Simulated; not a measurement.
Compare A (`C=NC(C)O`) with its isomer B (`CO/C=C/N`).

Gas-phase electronic energies from the program, PBE0-D4/def2-TZVP geometries. CCSD(T)/CBS is the MP2 limit (def2-TZVPP, def2-QZVPP) plus CCSD(T) − MP2 in def2-TZVPP, frozen cores. Functionals use def2-TZVPP. B3LYP here is the variant with VWN-RPA as its local correlation; programs differ in this. Each species was taken in one conformer, which may not be the lowest.

(1) Which isomer does CCSD(T)/CBS put lower? Give the gap. (Estimate.)

(2) Give E(B) − E(A) in kJ/mol with B2PLYP, PBE0-D4, B3LYP-D4, ωB97M-V, HF/def2-TZVPP, r2SCAN-D4, MP2/def2-TZVPP. (Estimate.)

Largest T1 diagnostic: 0.012.

Answers

(1) The calculation gave: A, by 50.2 kJ/mol.

(2) Computed: B2PLYP 43.7, PBE0-D4 37.4, B3LYP-D4 38.4, ωB97M-V 44.8, HF/def2-TZVPP 51.4, r2SCAN-D4 37.8, MP2/def2-TZVPP 52.6. None reverses the order clearly.

From PBE to PBE0 (25 % exact exchange), in def2-TZVPP and without D4, E(B) − E(A) moves by +3.2 kJ/mol.

Wall times of runs on species here (12 atoms): PBE0-D4/def2-TZVPP single point (2 runs), 2 to 2.5 s each; CCSD(T)/def2-TZVPP single point (2 runs), 2.4 to 2.8 min each. They ran on 4 threads of Arm Neoverse V1 or Arm Neoverse V2. The hosts were shared, so the times are rough. The program was a development build.
